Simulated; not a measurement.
System: anatase TiO2 (metastable phase). Method: PBE (plane waves, PAW).

Settings: plane-wave cutoff 500 eV, 8×8×1 k mesh (along the axes of the cell as run), gaussian smearing 0.02 eV, scalar-relativistic PAW data made under PBE.

### Question
What does this level give for the surface energy of the (101) face and ionisation potential of the slab?

### Answer

- surface energy of the (101) face: 1.10 J/m²
- ionisation potential of the slab: 6.48 eV

The slab of 24 atoms is relaxed and unreconstructed.

The computed numbers hold no vibrational or temperature effects.

Cost on a shared machine: about 18 core-minutes (a rough figure).
